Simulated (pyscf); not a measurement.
HO–Mo(=S)(=S)–SH + H₂S → S=Mo(=S)(SH)–SH + water (H₂O), a four-centre exchange (singlet surface; Mo–O, H–S broken, Mo–S, H–O formed). PySCF, gas phase, ωB97X-D3(BJ)/def2-SVP geometries. Energies in eV from the separated reactants.

Small-basis levels: PySCF, no dispersion term, spherical d functions. 

Quick B3LYP/6-31G*+LANL2DZ single points give ΔE‡ = 0.62 eV and ΔE = +0.09 eV. What does ωB97M-D3(BJ)/def2-TZVP give, and how far is the quick result from it?

ωB97M-D3(BJ)/def2-TZVP gives ΔE‡ = 0.45 eV and ΔE = -0.04 eV. B3LYP/6-31G*+LANL2DZ lies 0.17 eV over it in the barrier and 0.14 eV over it in the reaction energy, so on this step it does not hold to within 0.13 eV. ωB97M-D3(BJ)/def2-TZVP has limits of its own. On the reactant side the descent ends in an adduct with a Mo–S contact, 0.39 eV under the saddle at ωB97X-D3(BJ)/def2-TZVP. On the product side the descent ends in an adduct with a Mo–O contact (not fully relaxed), 0.24 eV under the separated species and 0.67 eV under the saddle at ωB97X-D3(BJ)/def2-TZVP. What is counted as formed (Mo–S) is already present as a longer contact in the reactant adduct; forming that adduct is a step of its own. What is counted as broken (Mo–O) persists as a longer contact in the product adduct; parting that adduct is a step of its own. One saddle was located; it need not be the lowest between these sides. Elements past Kr carry the def2 core potentials, without spin-orbit coupling.
